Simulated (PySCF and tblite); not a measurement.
pyrrolidine, C4H9N, numbered as in [CH2:1]1[CH2:2][CH2:3][NH:4][CH2:5]1. Conformers came from 90 starts (ETKDG and KDG, MMFF94s, GFN2-xTB); geometries are PBE0-D3(BJ)/def2-SVP. Free energies are PBE0-D3(BJ)/def2-TZVP (IEF-PCM, chloroform) single points with GFN2-xTB rigid-rotor and vibrational terms (modes under about 100 cm⁻¹ blended into free rotors). Symmetry numbers and mirror images are counted. Conformers within 3 kcal/mol (GFN2-xTB free energy) were kept, 8 at most. GIAO shieldings: PBE0/pcSseg-1 (IEF-PCM, chloroform). Couplings: B3LYP/pcJ-1 (gas phase; spin-dipole term only for pairs with B, N, F, Si or P). Shifts are against TMS (¹H), TMS (¹³C), NH3 (¹⁵N) at the same level. (PySCF 2.14, tblite 0.8.)

The 5-ring runs over atoms 1–2–3–4–5.

Two conformers hold nearly all the population. I: 5-ring envelope (ring torsions 23, -37, 37, -22, 0°); δ(C1/C2) = 27.33 ppm. II: 5-ring envelope (ring torsions -26, 44, -44, 26, 0°); δ(C1/C2) = 25.21 ppm. The average over the ensemble at 298.15 K is 26.00 ppm.

**Question.** What populations and free-energy difference follow from a two-state model?

**Answer.** p(I) = (26.00 − 25.21)/(27.33 − 25.21) = 0.37, so K = p(II)/p(I) = 1.68 and G(II) − G(I) = −RT ln K = -0.31 kcal/mol. The weights computed directly are 37.4 % and 62.6 %.


¹⁵N shifts are against a computed isolated NH3 molecule, about 20 ppm from the liquid.

Timing: the run behind this (14 atoms in its input) needed 81 s on one thread of Arm Neoverse V2. The host was shared with other jobs.
